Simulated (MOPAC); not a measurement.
**C2Cl2F2 (SMILES F/C(Cl)=C(\F)Cl): PM3**

What is the adiabatic ionisation energy of C2Cl2F2 at PM3? 

The results are computed with MOPAC 23.2.5.

8 further runs of the same task are left out: 8 set aside as unsound or not needed.

## Step 1: The structure to begin with

C2Cl2F2 has 6 atoms, charge 0, and is taken as a singlet. As SMILES, `F/C(Cl)=C(\F)Cl`. All atoms were displaced at random from a relaxed shape. The run starts from this shape.

Bond lengths: F1–C2 1.305 Å, C2–Cl3 1.686 Å, C2–C4 1.326 Å, C4–F5 1.293 Å, C4–Cl6 1.706 Å. Angles: F1–C2–Cl3 115.2°, F1–C2–C4 120.7°, Cl3–C2–C4 124.1°, C2–C4–F5 119.7°, C2–C4–Cl6 125.4°, F5–C4–Cl6 114.9°.

## Step 2: A geometry optimisation at PM3

Contents of mol.mop:

```
PM3 CYCLES=300 GNORM=0.01 DISP EF PRECISE GRADIENTS CHARGE=0 THREADS=1 AUX(PRECISION=6)
PM3 optimise
FC(Cl)=C(F)Cl
F 0.282850 1 -1.733779 1 -0.401651 1
C 0.287982 1 -0.579998 1 0.207205 1
Cl 1.109335 1 -0.549245 1 1.679585 1
C -0.313286 1 0.471959 1 -0.330472 1
F -0.929893 1 0.349653 1 -1.459835 1
Cl -0.387954 1 2.028256 1 0.363887 1
```

Command:

```
$ mopac mol.mop
```

mol.out:

```text
MOPAC v23.2.5
PM3 CALCULATION RESULTS
[...]
 *  GNORM      - EXIT WHEN GRADIENT NORM DROPS BELOW 0.010
[...]
           Empirical Formula: C2 F2 Cl2  =     6 atoms
      MOLECULAR POINT GROUP   :   C2v
[...]
 CYCLE:     1 TIME:   0.008 TIME LEFT:  2.00D  GRAD.:   136.490 HEAT: -77.98349
[...]
 CYCLE:    20 TIME:   0.008 TIME LEFT:  2.00D  GRAD.:     0.008 HEAT: -82.23454
[...]
     SCF FIELD WAS ACHIEVED
[...]
                              SUM =        -82.23454 KCAL/MOL = FINAL HEAT OF FORMATION
          TOTAL ENERGY            =      -1750.42363 EV
          ELECTRONIC ENERGY       =      -4610.61255 EV
          CORE-CORE REPULSION     =       2860.18892 EV
          COSMO AREA              =        124.50 SQUARE ANGSTROMS
          COSMO VOLUME            =        112.86 CUBIC ANGSTROMS
          GRADIENT NORM           =          0.00825          =       0.00337 PER ATOM
          IONIZATION POTENTIAL    =          9.858436 EV
          HOMO LUMO ENERGIES (EV) =         -9.858 -0.479
          NO. OF FILLED LEVELS    =         18
          MOLECULAR WEIGHT        =        132.9248         POINT GROUP:  C2v
[...]
                             CARTESIAN COORDINATES
   1    F        0.299416113    -1.785036587    -0.397411096
   2    C        0.291094294    -0.592989609     0.205565681
   3   Cl        1.097877314    -0.492094354     1.687120776
   4    C       -0.332924282     0.475295967    -0.346164292
   5    F       -0.967917276     0.384667327    -1.517999711
   6   Cl       -0.351169168     1.988615515     0.405914014
           Empirical Formula: C2 F2 Cl2  =     6 atoms
      MOLECULAR POINT GROUP   :   C2v
[...]
              NET ATOMIC CHARGES AND DIPOLE CONTRIBUTIONS
  ATOM NO.   TYPE          CHARGE      No. of ELECS.   s-Pop       p-Pop
    1          F          -0.062185        7.0622     1.75262     5.30957
    2          C          -0.086522        4.0865     1.21665     2.86988
    3         Cl           0.148709        6.8513     1.97863     4.87266
    4          C          -0.086524        4.0865     1.21665     2.86988
    5          F          -0.062186        7.0622     1.75262     5.30957
    6         Cl           0.148708        6.8513     1.97863     4.87266
 DIPOLE           X         Y         Z       TOTAL
 POINT-CHG.     0.750     1.536     2.126     2.728
 HYBRID        -0.224    -0.458    -0.634     0.813
 SUM            0.527     1.078     1.492     1.915
[...]
 * JOB ENDED NORMALLY *
[...]
```

Wall time 0.08 s (1 thread of AMD EPYC 9R45 (Zen 5), shared host).

The path in brief:

| step | energy from the first frame kept (eV) | largest force (eV/Å) |
| --- | --- | --- |
| 0 | 0.0000 | 3.6800 |
| 1 | -0.0534 | 2.8684 |
| 2 | -0.1295 | 2.1814 |
| 3 | -0.1669 | 0.5687 |
| 4 | -0.1743 | 0.1493 |
| 5 | -0.1749 | 0.4135 |
| 6 | -0.1777 | 0.2400 |
| 7 | -0.1798 | 0.1987 |
| 8 | -0.1825 | 0.0883 |
| 9 | -0.1839 | 0.0465 |
| 10 | -0.1841 | 0.0240 |
| 11 | -0.1841 | 0.0131 |
| 12 | -0.1842 | 0.0149 |
| 13 | -0.1842 | 0.0196 |
| 14 | -0.1843 | 0.0250 |
| 15 | -0.1843 | 0.0066 |
| 16 | -0.1843 | 0.0033 |
| 17 | -0.1843 | 0.0032 |
| 18 | -0.1843 | 0.0007 |
| 19 | -0.1843 | 0.0002 |

After the run. Bond lengths: F1–C2 1.336 Å, C2–Cl3 1.690 Å, C2–C4 1.355 Å, C4–F5 1.336 Å, C4–Cl6 1.690 Å. Angles: F1–C2–Cl3 116.5°, F1–C2–C4 121.5°, Cl3–C2–C4 122.0°, C2–C4–F5 121.5°, C2–C4–Cl6 122.0°, F5–C4–Cl6 116.5°.

## Step 3: The doublet cation: a geometry optimisation at PM3

Contents of mol.mop:

```
PM3 GNORM=0.05 CYCLES=300 UHF DOUBLET CHARGE=1 DISP THREADS=1 AUX(PRECISION=6)
C2Cl2F2

F      0.299416 +1    -1.785037 +1    -0.397411 +1
C      0.291094 +1    -0.592990 +1     0.205566 +1
Cl     1.097877 +1    -0.492094 +1     1.687121 +1
C     -0.332924 +1     0.475296 +1    -0.346164 +1
F     -0.967917 +1     0.384667 +1    -1.518000 +1
Cl    -0.351169 +1     1.988616 +1     0.405914 +1
```

Command:

```
$ mopac mol.mop
```

mol.out:

```text
MOPAC v23.2.5
PM3 CALCULATION RESULTS
[...]
 *  GNORM      - EXIT WHEN GRADIENT NORM DROPS BELOW 0.050
[...]
           Empirical Formula: C2 F2 Cl2  =     6 atoms
      MOLECULAR POINT GROUP   :   C2v
[...]
 CYCLE:     1 TIME:   0.008 TIME LEFT:  2.00D  GRAD.:   172.604 HEAT:  138.4167
[...]
 CYCLE:    28 TIME:   0.000 TIME LEFT:  2.00D  GRAD.:     0.022 HEAT:  131.4474
[...]
     SCF FIELD WAS ACHIEVED
[...]
                              SUM =        131.44742 KCAL/MOL = FINAL HEAT OF FORMATION
          TOTAL ENERGY            =      -1741.15750 EV
          ELECTRONIC ENERGY       =      -4631.09168 EV
          CORE-CORE REPULSION     =       2889.93418 EV
          COSMO AREA              =        123.25 SQUARE ANGSTROMS
          COSMO VOLUME            =        111.63 CUBIC ANGSTROMS
          GRADIENT NORM           =          0.02160          =       0.00882 PER ATOM
          IONIZATION POTENTIAL    =         15.189490 EV
          ALPHA SOMO LUMO (EV)    =        -15.189 -7.282
          BETA  SOMO LUMO (EV)    =        -16.791 -8.616
          NO. OF ALPHA ELECTRONS  =         18
          NO. OF BETA  ELECTRONS  =         17
          MOLECULAR WEIGHT        =        132.9248         POINT GROUP:  C2v
[...]
                             CARTESIAN COORDINATES
   1    F        0.278586178    -1.735033618    -0.408479492
   2    C        0.324537828    -0.593485409     0.264989711
   3   Cl        1.098752396    -0.538084892     1.665927807
   4    C       -0.336192390     0.537888548    -0.319509442
   5    F       -0.939310230     0.350232026    -1.485546433
   6   Cl       -0.375301123     1.987066396     0.361350384
           Empirical Formula: C2 F2 Cl2  =     6 atoms
      MOLECULAR POINT GROUP   :   C2v
[...]
              NET ATOMIC CHARGES AND DIPOLE CONTRIBUTIONS
  ATOM NO.   TYPE          CHARGE      No. of ELECS.   s-Pop       p-Pop
    1          F           0.004471        6.9955     1.74961     5.24592
    2          C          -0.071453        4.0715     1.26180     2.80965
    3         Cl           0.566956        6.4330     1.97654     4.45650
    4          C          -0.071335        4.0713     1.26178     2.80956
    5          F           0.004519        6.9955     1.74955     5.24593
    6         Cl           0.566841        6.4332     1.97654     4.45662
 DIPOLE           X         Y         Z       TOTAL
 POINT-CHG.     1.492     3.053     4.225     5.422
 HYBRID        -0.304    -0.622    -0.860     1.104
 SUM            1.188     2.431     3.365     4.318
[...]
                    (S**2)  =    0.754681
[...]
 * JOB ENDED NORMALLY *
[...]
```

It took 0.1 s on 1 thread of AMD EPYC 9R45 (Zen 5), shared host.

Step by step:

| step | energy from the first frame kept (eV) | largest force (eV/Å) |
| --- | --- | --- |
| 0 | 0.0000 | 5.0136 |
| 2 | -0.2449 | 1.3841 |
| 4 | -0.2874 | 0.6063 |
| 6 | -0.2953 | 0.1638 |
| 8 | -0.2994 | 0.2740 |
| 10 | -0.3017 | 0.0466 |
| 12 | -0.3021 | 0.0108 |
| 14 | -0.3021 | 0.0057 |
| 16 | -0.3022 | 0.0048 |
| 18 | -0.3021 | 0.0491 |
| 20 | -0.3022 | 0.0194 |
| 22 | -0.3022 | 0.0083 |
| 24 | -0.3022 | 0.0031 |
| 26 | -0.3022 | 0.0012 |
| 27 | -0.3022 | 0.0006 |

After the run. Bond lengths: F1–C2 1.326 Å, C2–Cl3 1.602 Å, C2–C4 1.435 Å, C4–F5 1.326 Å, C4–Cl6 1.602 Å. Angles: F1–C2–Cl3 119.4°, F1–C2–C4 117.1°, Cl3–C2–C4 123.5°, C2–C4–F5 117.1°, C2–C4–Cl6 123.5°, F5–C4–Cl6 119.4°.

## Step 4: Summary of results

At PM3:

| quantity | value |
| --- | --- |
| run 1, PM3: total energy at the end | -64.32688 Eh |
| run 1, PM3: dipole moment | 1.91 D |
| run 1, PM3: HOMO energy | -9.86 eV |
| run 1, PM3: LUMO energy | -0.48 eV |
| run 1, PM3: HOMO–LUMO gap | 9.38 eV |
| run 1, PM3: heat of formation | -82.2 kcal/mol |
| doublet cation: total energy at the end | -63.98636 Eh |
| doublet cation: HOMO energy (over α and β) | -15.19 eV |
| doublet cation: LUMO energy (over α and β) | -8.62 eV |
| doublet cation: heat of formation | 131.4 kcal/mol |
| doublet cation: ⟨S²⟩ | 0.755 |
| adiabatic ionisation energy (to the doublet cation, no zero-point term) | 9.266 eV |

What this shows: The adiabatic ionisation energy (to the doublet cation, no zero-point term) is 9.27 eV (214 kcal/mol). The optimisation (run 1, PM3) took 19 steps and changed the energy by -0.184 eV. The optimisation (doublet cation) took 27 steps and changed the energy by -0.302 eV.
